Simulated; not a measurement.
# HO+ (singlet): wave-function methods side by side at distance O1–H2 = 1.926 Å, aug-cc-pVDZ

The task here is to estimate one member of a computed series from the others.

Program: an electronic-structure code, Gaussian basis. Level of theory: aug-cc-pVDZ, core rule «outside noble gas», up to 1 orbitals frozen. These are calculated values, not measurements.

Plan: UHF; CCSD(T) on RHF; CCSD(T) on UHF; BCCD(T) on RHF; CISD; CCSDT(Q) on RHF; CCSDT(Q) on UHF; CASSCF and MRCISD+Q, 2 electrons in 2 orbitals; CASSCF and NEVPT2, 2 electrons in 2 orbitals; CASSCF and MRCISD+Q, 6 electrons in 5 orbitals; CASSCF and NEVPT2, 6 electrons in 5 orbitals; Full CI; Full CI in the symmetry of the determinant.

30 further runs of the same task are left out: 2 for a known fault of the program, 18 that didn't finish, 10 set aside as unsound or not needed.

## What is computed

The geometry derives from a PBE0/def2-TZVP stationary point (not a proven minimum). One bond is set to the value named and the two fragments are kept rigid.

2 atoms, charge 1, spin multiplicity 1.

Atoms are counted from 1 here; the program's logs count them from 0.

No contacts short enough for the rule that draws bonds.

Geometry (Å):

```csv
atom,x (Å),y (Å),z (Å)
O1,0.00000,0.00000,0.00000
H2,0.00000,0.00000,1.92600
```

The first run:

Input file in.yaml:

```yaml
crystal:
  periodic: [false, false, false]
  atoms:
    - {symbol: O, position_ang: [0.000000, 0.000000, 0.000000]}
    - {symbol: H, position_ang: [0.000000, 0.000000, 1.926000]}
basis:
  gaussian: {orbitals: aug-cc-pVDZ}
total_charge: 1
magnetization: {spin_polarized: true, initial_magnetization: 0}
hamiltonian: {xc: hf}
output: {orbitals: {seedname: orbitals}}
```

Command:

```bash
$ dft run in.yaml --threads 1 --pin off --events-out ev --progress --plain --max-ram 2393MiB
```

Among the steps run: UHF; CCSD(T) on RHF; CCSD(T) on UHF; BCCD(T) on RHF; CISD; CCSDT(Q) on RHF; CCSDT(Q) on UHF; CASSCF and MRCISD+Q, 2 electrons in 2 orbitals; CASSCF and NEVPT2, 2 electrons in 2 orbitals; CASSCF and MRCISD+Q, 6 electrons in 5 orbitals; CASSCF and NEVPT2, 6 electrons in 5 orbitals; Full CI; Full CI in the symmetry of the determinant.

One of the session's tables, all rows but one given; the rest of the session is left out.

| method | from FCI (kcal/mol) |
| --- | --- |
| RHF | +123.39 |
| RMP2 | +35.26 |
| CISD | +19.62 |
| RCCSD | +12.88 |
| RCCSD(T) | +6.06 |
| BCCD(T) | +5.99 |
| RCCSDT | +0.58 |
| RCCSDT(Q) | -0.23 |
| CASSCF pair | ? |
| NEVPT2 pair | +13.36 |
| MRCISD pair | +5.36 |
| MRCISD+Q pair | -0.48 |
| CASSCF valence | +76.82 |
| NEVPT2 valence | +13.01 |
| MRCISD valence | +2.89 |
| MRCISD+Q valence | +0.32 |
| FCI | 0 |

Estimate the missing values for CASSCF pair.

The run gave: from FCI (kcal/mol): +97.42. In the column «from FCI (kcal/mol)» it lies between CASSCF valence (+76.82) and RHF (+123.39).

Left out of the table: UHF, UMP2, UCCSD, UCCSD(T), UCCSDT, UCCSDT(Q) (another determinant or state than the rows shown).

Limits of these values: The report flags that the cluster equations may have other roots. The program flags RCCSDT(Q) as in doubt, so those rows may rest on another solution; read them beside their warnings. RCCSDT(Q), MRCISD+Q pair fall below full CI, which methods that aren't variational can do. Warnings in the runs' records: large orbital response.

Cost: 13 timed runs behind this (inputs of 2 atoms) took 0.24 to 39 s of wall time each (median 0.6 s), on one thread of Arm Neoverse V1. Of these: BCCD(T)/aug-cc-pVDZ, 0.45 s; CCSD(T)/aug-cc-pVDZ (2 runs), 0.6 to 3.2 s each; CCSDT(Q)/aug-cc-pVDZ (2 runs), 1.7 to 18 s each. The times give a sense of scale, and aren't a controlled comparison. The hosts were shared, so the times are rough. The program was a development build.
